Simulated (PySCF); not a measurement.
**C3H4F: g tensor and hyperfine couplings**

Compound: C₃H₄F (doublet state).
SMILES with atom numbers: `[CH2:1]=[C:2][CH2:3][F:4]` (hydrogens: H5, H6 on C1; H7, H8 on C3)

Cartesian coordinates in Å at the GFN2-xTB level; atoms count from 1:
```xyz
8
C3H4F angstrom
C      1.373   -0.239    0.476
C      0.089   -0.355    0.436
C     -1.111    0.094   -0.240
F     -0.842    1.027   -1.251
H      1.982   -0.789    1.178
H      1.938    0.417   -0.188
H     -1.623   -0.741   -0.734
H     -1.797    0.596    0.453
```

The hyperfine couplings belong to this conformer and change with its torsions.

Level of theory: UKS B3LYP, pcH-1 on C F H, non-relativistic, mean-field spin-orbit, GIAO in PySCF. Isolated species at its GFN2-xTB geometry (one conformer only). The geometry wasn't refined by DFT: couplings that depend on bond lengths, twists or pyramidal angles can differ widely from those at the functional's own minimum. The SCF solution wasn't tested for stability.

- g1, g2, g3: 2.00140, 2.00212, 2.00284
- g_iso: 2.00212
- Form of g: rhombic: the two nearest values differ by 50 % of g3 − g1
- ⟨S²⟩: 0.7584 (exact 0.7500)
- α and β electrons: 16, 15
- HOMO–LUMO gap, α and β orbitals: 6.73, 4.95 eV
- Basis functions: 140

Isotropic coupling and dipolar principal values T1 to T3, in MHz; ρ(0) is the spin density at the nucleus:

| atom | isotope | a_iso | T1 | T2 | T3 | Mulliken spin population | ρ(0) (bohr⁻³) |
| --- | --- | --- | --- | --- | --- | --- | --- |
| C1 | 13C | -21.8 | -17.6 | 2.9 | 14.8 | -0.16 | -0.0193 |
| C2 | 13C | 248.0 | -80.8 | -60.9 | 141.7 | 0.98 | 0.2206 |
| C3 | 13C | 69.4 | -4.9 | -2.8 | 7.6 | -0.01 | 0.0617 |
| F4 | 19F | 231.5 | -137.4 | -126.7 | 264.1 | 0.05 | 0.0550 |
| H5 | 1H | 129.5 | -6.3 | -5.1 | 11.4 | 0.05 | 0.0290 |
| H6 | 1H | 187.5 | -4.8 | -1.9 | 6.7 | 0.09 | 0.0420 |
| H7 | 1H | 10.2 | -7.8 | -4.0 | 11.8 | 0.00 | 0.0023 |
| H8 | 1H | 10.4 | -7.8 | -4.0 | 11.8 | 0.00 | 0.0023 |

The Mulliken spin populations are largest on C2 (+0.98), C1 (-0.16) and H6 (+0.09). No atom but C2 exceeds +0.15.

Axes: g1 points within 14° of the C1–C2 bond.

Under fast tumbling the dipolar parts average out, and these isotropic splittings remain: 1 × 19F (F4, I = 1/2, 2 lines) with 8.26 mT, 1 × 1H (H6, I = 1/2, 2 lines) with 6.69 mT, 1 × 1H (H5, I = 1/2, 2 lines) with 4.62 mT and 2 × 1H (H7/H8, I = 1/2, 3 lines) with 0.37 mT.

Means are taken over nuclei equivalent by connectivity, which assumes that they swap fast.

The 13C coupling of C2 (248.0 MHz) shows only in satellite lines or after enrichment, since that isotope makes up about 1.07 % of natural carbon.

Examples of negative spin density at the nucleus (bohr⁻³): C1 (-0.0193).

Timing: the PySCF run behind this (8 atoms in its input) took 9.5 s on one thread of Arm Neoverse V2, with a peak memory of 0.47 GiB. The host was shared with other jobs.
